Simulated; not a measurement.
Program: an electronic-structure code.

input.yaml

```yaml
crystal:
  periodic: [false, false, false]
  atoms:
    - { symbol: C, position_ang: [-0.162693, -0.964634, -1.226922] }
    - { symbol: C, position_ang: [0.052835, -0.255945, -0.089041] }
    - { symbol: C, position_ang: [0.740455, -0.872602, 1.139359] }
    - { symbol: C, position_ang: [-0.374759, 1.193774, 0.033895] }
    - { symbol: O, position_ang: [-1.000799, 1.628541, -1.172787] }
    - { symbol: S, position_ang: [-0.182864, 2.185036, 1.32699] }
    - { symbol: H, position_ang: [0.146418, -2.018664, -1.32138] }
    - { symbol: H, position_ang: [-0.657742, -0.504591, -2.097728] }
    - { symbol: H, position_ang: [1.009301, -1.926886, 0.946033] }
    - { symbol: H, position_ang: [1.659426, -0.307837, 1.394324] }
    - { symbol: H, position_ang: [0.071725, -0.827843, 2.022107] }
    - { symbol: H, position_ang: [-1.224203, 2.616551, -0.920752] }
basis:
  gaussian: { orbitals: STO-3G }
hamiltonian:
  xc: pbe
neb:
  order_check: false
  images: 5
  f_tol: 0.03
  max_iterations: 8
  initial_path: idpp
  spring: 20.0
  final_atoms:
    - { symbol: C, position_ang: [-0.162693, -0.964634, -1.226922] }
    - { symbol: C, position_ang: [0.052835, -0.255945, -0.089041] }
    - { symbol: C, position_ang: [0.740455, -0.872602, 1.139359] }
    - { symbol: C, position_ang: [-0.374759, 1.193774, 0.033895] }
    - { symbol: O, position_ang: [-1.000799, 1.628541, -1.172787] }
    - { symbol: S, position_ang: [-0.182864, 2.185036, 1.32699] }
    - { symbol: H, position_ang: [0.146418, -2.018664, -1.32138] }
    - { symbol: H, position_ang: [-0.657742, -0.504591, -2.097728] }
    - { symbol: H, position_ang: [1.009301, -1.926886, 0.946033] }
    - { symbol: H, position_ang: [1.659426, -0.307837, 1.394324] }
    - { symbol: H, position_ang: [0.071725, -0.827843, 2.022107] }
    - { symbol: H, position_ang: [-1.224203, 2.616551, -0.920752] }
```

Command:

```bash
$ dft run input.yaml --threads 1 --pin off --max-ram 2048MiB --backend cpu --events-out ev --progress --plain --runs-dir out
```

Problem. Does this input run?

Solution. The input was rejected before any iteration.

```
Error: invalid value for `neb.final_atoms`: is identical to crystal.atoms — the two endpoints must differ for a path to exist
```

Cost: the PBE/STO-3G path search behind this (12 atoms in its input) lasted 0.03 s of wall time on one thread of Arm Neoverse N1. The host was shared with other jobs. The program was a development build.
